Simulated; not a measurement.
Input:
A basis named .json is the Basis Set Exchange file of that set.

Input:
```yaml
crystal:
  periodic: [false, false, false]
  atoms:
    - {symbol: O, position_ang: [-0.00000000, -0.00000000, -0.99326010]}
    - {symbol: S, position_ang: [0.00000000, 0.00000000, 0.49663005]}
basis:
  gaussian:
    orbitals: aug-cc-pV_D+d_Z.json
magnetization: {spin_polarized: true, initial_magnetization: 2}
correlation: {method: ccsd_t, electrons: outside_noble_gas}
output: {forces: true}
```

Problem. What final total energy does it print?

Solution. -472.71252 Eh (CCSD(T)/aug-cc-pV(D+d)Z). The basis has 55 functions.
